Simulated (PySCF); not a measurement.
**SMILES C=C/C=C(/F)[S-], [C$_{4}$H$_{4}$FS]-, charge -1**

Cartesian coordinates in Å; atom numbers follow the order of the lines, from 1:
```xyz
10

C    -1.7886   -0.5114    0.3792
C    -0.7051    0.0113   -0.2129
C     0.6223   -0.0685    0.2830
C     1.6988    0.4764   -0.3473
F     2.9066    0.2756    0.3201
S     1.7909    1.3365   -1.7771
H    -2.7750   -0.4179   -0.0471
H    -1.7209   -1.0510    1.3122
H    -0.8164    0.5459   -1.1489
H     0.7964   -0.5923    1.2164
```

Total charge -1.

Level of theory: PySCF 2.14.0, quadratic response HSE06/def2-SVPD first hyperpolarisability, Taylor convention, gas phase. Geometry: GFN2-xTB.

For a gas-phase anion, states above the detachment energy (about 0.4 eV, taken as minus the energy of the highest occupied orbital) lie in the continuum and depend on the basis.

Q: Give the tensor of the second harmonic β(−2ω;ω,ω) at 800 nm in the axes of these coordinates.

A: In au, Taylor convention; rows are the first index (the induced dipole):
```csv
,xx,yy,zz,xy,xz,yz
x,+1079.6,-140.5,-102.0,+415.0,-289.3,-270.0
y,+456.7,-484.9,+164.1,+211.3,-212.4,-32.6
z,-455.9,+147.1,+306.5,-267.9,+153.6,+311.0
```
Norm of βᵢ = ⅓ Σⱼ (βᵢⱼⱼ + βⱼᵢⱼ + βⱼⱼᵢ): 1259.1 au, hyper-Rayleigh value 626.6 au.

The PySCF run behind this (10 atoms in its input) needed 25 s (wall time) on one thread of Arm Neoverse V1, with a peak memory of 0.64 GiB. The host was shared with other jobs, which can slow a run.
